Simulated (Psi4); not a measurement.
# BPH3F (SMILES FBP): DSD-PBEP86/def2-SVPD (density fitting for correlation)

Aim: the vertical singlet–triplet gap of BPH3F at DSD-PBEP86/def2-SVPD (density fitting for correlation), from 2 runs. 

The results are computed with Psi4 1.11.

3 further runs of the same task are left out: 1 that didn't finish, 2 set aside as unsound or not needed.

**1. The structure to begin with**

The species is BPH3F (6 atoms), meant as a singlet with charge 0. SMILES: `FBP`. Geometry: relaxed at GFN2-xTB. This is one conformer, not always the lowest.

Bond lengths: F1–B2 1.315 Å, B2–P3 1.888 Å, B2–H4 1.174 Å, P3–H5 1.380 Å, P3–H6 1.381 Å. Angles: F1–B2–P3 119.3°, F1–B2–H4 116.7°, P3–B2–H4 123.7°, B2–P3–H5 98.2°, B2–P3–H6 98.4°, H5–P3–H6 95.7°.

**2. A single-point energy at DSD-PBEP86/def2-SVPD (density fitting for correlation)**

job.in reads:

```
memory 1.6 GB

molecule mol {
  F     -1.238930    -1.193530     0.673800
  B     -0.166900    -0.827020     0.005390
  P      0.654190     0.824070     0.409390
  H      0.286690    -1.614800    -0.737810
  H      0.951110     1.217450    -0.879180
  H     -0.486160     1.593830     0.528400
  symmetry c1
}

set basis def2-SVPD
set reference rks
set puream true
set e_convergence 1e-09
set d_convergence 1e-08
set scf_type pk
set dft_radial_points 99
set dft_spherical_points 590
set num_frozen_docc 7

energy("dsd-pbep86")
```

On the command line:

```
psi4 job.in job.out -n 1
```

job.out:

```text
[...]
  Running in c1 symmetry.
[...]
  Nuclear repulsion =   89.428122497960914
[...]
  Multiplicity = 1
[...]
  Nalpha       = 16
  Nbeta        = 16
[...]
    Number of basis functions: 91
[...]
   @RKS iter   1:  -466.89435267387836   -5.24947e-01   3.36070e-03 ADIIS/DIIS
[...]
   @RKS iter  12:  -466.94284406713041   -2.95586e-12   2.10596e-09 DIIS
[...]
    Orbital Energies [Eh]
    ---------------------
    Doubly Occupied:
       1A    -78.907711     2A    -25.753297     3A     -7.381236
       4A     -7.161514     5A     -5.149717     6A     -5.148853
       7A     -5.147296     8A     -1.473552     9A     -0.810900
      10A     -0.714202    11A     -0.639623    12A     -0.617026
      13A     -0.552780    14A     -0.490993    15A     -0.428852
      16A     -0.346652
[...]
  @RKS Final Energy:  -466.94284406713041
   => Energetics <=
    Nuclear Repulsion Energy =             89.4281224979609135
    One-Electron Energy =                -823.4367696028660930
    Two-Electron Energy =                 278.1106310076102091
    DFT Exchange-Correlation Energy =     -11.0448279698354064
    Empirical Dispersion Energy =           0.0000000000000000
    VV10 Nonlocal Energy =                  0.0000000000000000
    Total Energy =                       -466.9428440671304088
[...]
 Multipole Moments:
 ------------------------------------------------------------------------------------
     Multipole            Electronic (a.u.)      Nuclear  (a.u.)        Total (a.u.)
 ------------------------------------------------------------------------------------
 L = 1.  Multiply by 2.5417464519 to convert [e a0] to [Debye]
 Dipole X            :         -1.3158337            1.4303349            0.1145011
 Dipole Y            :         -2.0849605            2.2777050            0.1927445
 Dipole Z            :          1.6517798           -2.0361758           -0.3843960
 Magnitude           :                                                    0.4449958
[...]
```

Wall time 20 s (1 thread of Intel Xeon Platinum 8259CL at 2.50GHz (Skylake/Cascade Lake), shared host); peak memory 0.76 GiB.

**3. The triplet**

bfh3p.xyz reads:

```xyz
6
BFH3P
F     -1.238930    -1.193530     0.673800
B     -0.166900    -0.827020     0.005390
P      0.654190     0.824070     0.409390
H      0.286690    -1.614800    -0.737810
H      0.951110     1.217450    -0.879180
H     -0.486160     1.593830     0.528400
```

run.py reads:

```python
import psi4

psi4.set_memory('1600 MB')
psi4.set_num_threads(1)
psi4.core.set_output_file('bfh3p.out', False)

with open('bfh3p.xyz') as f:
    atoms = ''.join(f.readlines()[2:])
mol = psi4.geometry('0 3\n' + atoms + 'symmetry c1\nno_reorient\nno_com')

psi4.set_options({
    'reference': 'uks',
    'puream': True,
    'e_convergence': 1e-09,
    'd_convergence': 1e-08,
    'scf_type': 'pk',
    'dft_radial_points': 99,
    'dft_spherical_points': 590,
    'num_frozen_docc': 7,
    'maxiter': 200,
})

energy_value, wavefunction = psi4.energy("dsd-pbep86/def2-SVPD", molecule=mol, return_wfn=True)
print(f'total energy {energy_value:.8f} hartree = {energy_value * 27.211386:.5f} eV')
```

On the command line:

```
python run.py
```

bfh3p.out:

```text
[...]
  Running in c1 symmetry.
[...]
  Nuclear repulsion =   89.428122497960914
[...]
  Multiplicity = 3
[...]
  Nalpha       = 17
  Nbeta        = 15
[...]
    Number of basis functions: 91
[...]
   @UKS iter   1:  -466.68760278441488   -3.18196e-01   4.20965e-03 DIIS/ADIIS
[...]
   @UKS iter  17:  -466.78293566166076   -5.17275e-12   6.39448e-09 DIIS
[...]
   @S^2 Observed:                2.010386755E+00
[...]
    Orbital Energies [Eh]
    ---------------------
    Alpha Occupied:
       1A    -79.005213     2A    -25.704538     3A     -7.315051
       4A     -7.253617     5A     -5.249344     6A     -5.239380
       7A     -5.237269     8A     -1.429909     9A     -0.878266
      10A     -0.681924    11A     -0.604615    12A     -0.594449
      13A     -0.564390    14A     -0.534968    15A     -0.476674
      16A     -0.414034    17A     -0.185895
    Alpha Virtual:
      18A      0.049219    19A      0.060680    20A      0.083438
      21A      0.104877    22A      0.139209    23A      0.144959
      24A      0.157002    25A      0.165078    26A      0.186185
[...]
  @UKS Final Energy:  -466.78293566166076
   => Energetics <=
    Nuclear Repulsion Energy =             89.4281224979609135
    One-Electron Energy =                -822.7655490399997689
    Two-Electron Energy =                 277.5966959054559879
    DFT Exchange-Correlation Energy =     -11.0422050250778696
    Empirical Dispersion Energy =           0.0000000000000000
    VV10 Nonlocal Energy =                  0.0000000000000000
    Total Energy =                       -466.7829356616607583
[...]
 Multipole Moments:
 ------------------------------------------------------------------------------------
     Multipole            Electronic (a.u.)      Nuclear  (a.u.)        Total (a.u.)
 ------------------------------------------------------------------------------------
 L = 1.  Multiply by 2.5417464519 to convert [e a0] to [Debye]
 Dipole X            :          3.5089395           -2.6841292            0.8248103
 Dipole Y            :          3.9647001           -2.4931913            1.4715088
 Dipole Z            :        -20.9716782           21.0579930            0.0863148
 Magnitude           :                                                    1.6891123
[...]
```

The script printed:

```text
total energy -466.99106161 hartree = -12707.47404 eV
```

Run time: 39 s. Hardware: 1 thread of Intel Xeon Platinum 8259CL at 2.50GHz (Skylake/Cascade Lake), shared host; peak memory 0.76 GiB.

**4. Outcome**

Level: DSD-PBEP86/def2-SVPD (density fitting for correlation), 7 core orbitals frozen.

| quantity | value |
| --- | --- |
| singlet: total energy | -467.15990 Eh |
| singlet: HOMO energy (SCF part's orbitals) | -9.43 eV |
| singlet: LUMO energy (SCF part's orbitals) | 0.97 eV |
| singlet: HOMO–LUMO gap (SCF part's orbitals) | 10.40 eV |
| triplet: total energy | -466.99106 Eh |
| triplet: HOMO energy (SCF part's orbitals) (highest over α and β) | -5.06 eV |
| triplet: LUMO energy (SCF part's orbitals) (lowest over α and β) | -3.24 eV |
| triplet: ⟨S²⟩ | 2.010 |
| vertical energy of the triplet above the singlet | 4.594 eV |

At this shape the triplet lies 4.59 eV (106 kcal/mol) above the singlet.
